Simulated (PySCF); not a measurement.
Molecule: `C#CC#CC#N`, C$_{5}$HN.

Molfile (atoms numbered from 1):
```
C5HN
     RDKit          3D

  7  6  0  0  0  0  0  0  0  0999 V2000
   -2.5337    0.3748    0.1479 C   0  0  0  0  0  0  0  0  0  0  0  0
   -1.3308    0.1904    0.1344 C   0  0  0  0  0  0  0  0  0  0  0  0
    0.0172   -0.0177    0.1197 C   0  0  0  0  0  0  0  0  0  0  0  0
    1.2257   -0.2015    0.1065 C   0  0  0  0  0  0  0  0  0  0  0  0
    2.5796   -0.4063    0.0895 C   0  0  0  0  0  0  0  0  0  0  0  0
    3.7302   -0.5824    0.0737 N   0  0  0  0  0  0  0  0  0  0  0  0
   -3.5964    0.5406    0.1594 H   0  0  0  0  0  0  0  0  0  0  0  0
  1  2  3  0
  2  3  1  0
  3  4  3  0
  4  5  1  0
  5  6  3  0
  1  7  1  0
M  END
```

Spin–spin couplings on one PBE0-D3(BJ)/def2-SVP geometry, PySCF, gas phase, non-relativistic, equivalent pairs averaged; isotopes 13C, 1H, 15N; basis pcJ-1.

Q: How do the couplings (Hz) change with the functional? Times are CPU seconds on shared hosts with different chips, so compare them loosely.

A: 
```
functional  functions  1J(C1,H7)  1J(C3,C4)  1J(C1,C2)  1J(C2,C3)  1J(C4,C5)  1J(C5,N6)  2J(C2,H7)  core-s
       LDA        172      229.4      220.2      197.5      150.4      147.2       -9.6       48.8     9.9
       PBE        172      267.1      237.9      215.0      167.9      160.8      -12.0       53.8      15
       KT2        172      295.8      225.6      201.2      157.6      146.5       -4.5       58.5      16
     B3LYP        172      289.6      258.1      233.2      184.8      181.5      -22.1       54.5      13
      PBE0        172      275.9      256.2      229.7      182.7      177.7      -21.3       50.5      17
     B97-2        172      265.1      249.2      226.6      178.9      173.7      -20.2       49.0      17
 BHandHLYP        172      314.9      304.5      269.3      223.0      220.4      -40.2       44.1      23
 CAM-B3LYP        172      285.7      264.2      236.4      186.2      184.9      -25.7       53.6      29
``` Left out for a near triplet instability: HF/pcJ-1.

Hardware for the timed runs behind this: one thread of Arm Neoverse V1 or Intel Xeon Platinum 8375C (where recorded). Some machines were shared with other jobs.
